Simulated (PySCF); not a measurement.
Ranking problems on computed properties.

All species are isolated and taken at one optimised geometry (atoms past krypton carry core potentials, spin–orbit coupling is left out). Electronic properties by PySCF.

The conformers computed, where there is a choice (atom-mapped SMILES and torsion angles):
- `[Cl:1][c:2]1[cH:3][cH:4][c:5]([O:6][GeH3:7])[cH:8][cH:9]1`: C4–C5–O6–Ge7 0°
- `[CH3:1][O:2][CH2:3][C@@H:4]([F:5])[Cl:6]`: C1–O2–C3–C4 -176°, O2–C3–C4–F5 66°
- `[CH2:1]=[CH:2][c:3]1[cH:4][cH:5][cH:6][c:7]([F:8])[cH:9]1`: C1–C2–C3–C4 180°

The conformers of `CCOC(=O)C(F)C(=O)OCC` and `CC(=O)N[SiH2]O[SiH2]O[SiH3]` aren't listed.

Question: Rank by lowest singlet excitation, highest first (TDDFT CAM-B3LYP/def2-SVPD at PBE0-D3(BJ)/def2-SVP geometries).
A. `N#CC=O`
B. `CC#[N]->[Au][SiH3]`
C. `[H]B([H])OC`
D. `CC(=O)N[SiH2]O[SiH2]O[SiH3]`
E. `[O]=[W](=[O])([Br])[Br]`
F. `CCOC(=O)C(F)C(=O)OCC`
G. `Clc1ccc([O][GeH3])cc1`

Answer: C (6.33 eV), F (5.84 eV), D (5.73 eV), B (5.30 eV), G (4.93 eV), E (4.60 eV), A (3.85 eV).

Question: By how much do the two ends of that ranking differ?

Answer: By 2.48 eV, between `[H]B([H])OC` and `N#CC=O`.

Question: Rank by electronic spatial extent ⟨r²⟩ about the centre of nuclear charge, highest first (CAM-B3LYP/def2-SVPD at PBE0-D3(BJ)/def2-SVP geometries).
A. `COC[C@@H](F)Cl`
B. `N#CC=O`
C. `[H]B([H])OC`
D. `Clc1ccc([O][GeH3])cc1`

Answer: D (2995 bohr²), A (929 bohr²), B (253 bohr²), C (179 bohr²).

Question: Rank by dipole moment, highest first (CAM-B3LYP/def2-SVPD at PBE0-D3(BJ)/def2-SVP geometries).
A. `[O]=[W](=[O])([Br])[Br]`
B. `Clc1ccc([O][GeH3])cc1`
C. `F[C@H](COC)Cl`
D. `BOC`

Answer: B (3.22 D), C (2.64 D), A (2.10 D), D (1.68 D).

Question: Rank by vertical ionisation energy, lowest first (ΔSCF CAM-B3LYP/def2-SVPD at PBE0-D3(BJ)/def2-SVP geometries).
A. `COC[C@@H](F)Cl`
B. `CC#[N]->[Au][SiH3]`
C. `[H]B([H])OC`
D. `CC(=O)N[SiH2]O[SiH2]O[SiH3]`

Answer: B (8.49 eV), D (10.01 eV), A (10.48 eV), C (11.32 eV).

Question: Rank by smallest rotational constant, highest first (PBE0-D3(BJ)/def2-SVP).
A. `O(B)C`
B. `Clc1ccc([O][GeH3])cc1`
C. `COC[C@@H](F)Cl`
D. `C=Cc1cccc(F)c1`
E. `CC#[N]->[Au][SiH3]`

Answer: A (9.088 GHz), C (1.205 GHz), D (0.879 GHz), E (0.708 GHz), B (0.313 GHz).

Question: By how much do the two ends of that ranking differ?

Answer: By 8.775 GHz, between `[H]B([H])OC` and `Clc1ccc([O][GeH3])cc1`.

Question: Rank by static isotropic polarisability, highest first (CAM-B3LYP/def2-SVPD at PBE0-D3(BJ)/def2-SVP geometries).
A. `CC(=O)N[SiH2]O[SiH2]O[SiH3]`
B. `Clc1ccc([O][GeH3])cc1`
C. `[O]=[W](=[O])([Br])[Br]`
D. `CCOC(=O)C(F)C(=O)OCC`
E. `N#CC=O`
F. `BOC`
G. `COC[C@H](Cl)F`

Answer: B (118.6 au), A (116.2 au), D (98.3 au), C (86.1 au), G (58.8 au), F (33.6 au), E (30.9 au).

Question: Give the two extremes of that set as polarisability volumes in Å³.

Answer: `N#CC=O`: 4.58 Å³; `Clc1ccc([O][GeH3])cc1`: 17.58 Å³.

Wall time of the runs: PBE0-D3(BJ)/def2-SVP geometry optimisation (5 runs, 8 to 16 atoms), 6.9 to 97 s each on one thread; TDDFT CAM-B3LYP/def2-SVPD (8 runs, 5 to 23 atoms), 11 s to 22 min each on 1 to 2 threads. They ran on various Arm Neoverse and Intel Xeon processors (where recorded). This isn't a like-for-like benchmark. Some hosts were shared with other jobs.
